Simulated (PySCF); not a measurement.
# The first ionisation energy along group 16

All values are computed (PySCF 2.14, energy differences of UHF-based or UKS calculations, no spin-orbit coupling). Values in eV. The last column holds reference values (NIST; (s) semi-empirical, (t) theoretical, else measured). Unmarked ones compare directly (S terms, centres of terms, or small fine structure); those marked * lie between the lowest fine-structure levels and include a spin-orbit shift.

```csv
element,configurations,UHF,PBE,r2SCAN,MP2 (valence),MP2 (valence and next inner shell),SCS-MP2 (valence and next inner shell),reference
"O (aug-cc-pCVTZ-DK with one added diffuse shell each of s, p, d, f type, spin-free X2C)",[He] 2s2 2p4 → [He] 2s2 2p3,12.020,14.058,13.713,13.335,13.349,13.446,13.608
"S (aug-cc-pCVTZ-DK with one added diffuse shell each of s, p, d, f type, spin-free X2C)",[Ne] 3s2 3p4 → [Ne] 3s2 3p3,9.222,10.420,10.363,9.991,9.998,10.074,10.336
"Te (aug-cc-pwCVTZ-DK3 with one added diffuse shell each of s, p, d, f type, spin-free X2C)",[Kr] 4d10 5s2 5p4 → [Kr] 4d10 5s2 5p3,7.735,8.743,8.748,8.378,8.473,8.499,8.749
"Po (aug-cc-pwCVTZ-DK3 with one added diffuse shell each of s, d, f type, spin-free X2C)",[Xe] 4f14 5d10 6s2 6p4 → [Xe] 4f14 5d10 6s2 6p3,7.280,8.327,8.269,7.935,8.098,8.097,8.418 *
```

```
                                method  elements  mean error (eV)  mean absolute error (eV)  largest error (eV)
                                   UHF         3           -1.239                     1.239              -1.588
                                   PBE         3            0.176                     0.180               0.450
                                r2SCAN         3            0.044                     0.044               0.105
                         MP2 (valence)         3           -0.330                     0.330              -0.371
    MP2 (valence and next inner shell)         3           -0.291                     0.291              -0.338
SCS-MP2 (valence and next inner shell)         3           -0.225                     0.225              -0.262
```

For Po a determinant mixes LS terms or the coupling is close to jj, so these rows are model values.

Errors include the incompleteness of the basis and the frozen core.

"Valence" correlates the outer s and p shells and, in groups 3 to 12 and the f block, the outer d or f shell, open or full, or the next shell where the ion has no valence electron left; the wider scheme adds the next inner shell.
